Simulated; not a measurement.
Results of r²SCAN+rVV10 (PAW) for 1T (CdI2-type) VSe₂.

Rigid layers of the crystal as relaxed at this level are moved apart or together:

| run | k mesh | layer repeat (Å) | energy against free layers (meV/Å²) | gap on the mesh (eV) |
|---|---|---|---|---|
| 1 | 12×12×6 | 5.8 | -17.69 | 0.000 |
| 2 | 12×12×6 | 5.95 | -21.38 | 0.000 |
| 3 | 12×12×6 | 6.1 | -23.15 | 0.000 |
| 4 | 12×12×6 | 6.3 | -23.46 | 0.000 |
| 5 | 12×12×6 | 6.6 | -21.45 | 0.000 |
| 6 | 12×12×6 | 7.1 | -15.99 | 0.000 |
| 7 | 12×12×4 | 8.1 | -7.67 | 0.000 |
| 8 | 12×12×4 | 10.1 | -2.30 | 0.000 |

The lowest energy of these points lies at a layer repeat of 6.30 Å.

All runs are non-magnetic (no spin polarization), though DFT typically finds single layers of 1T-VSe₂ ferromagnetic. Spin–orbit coupling is not included.
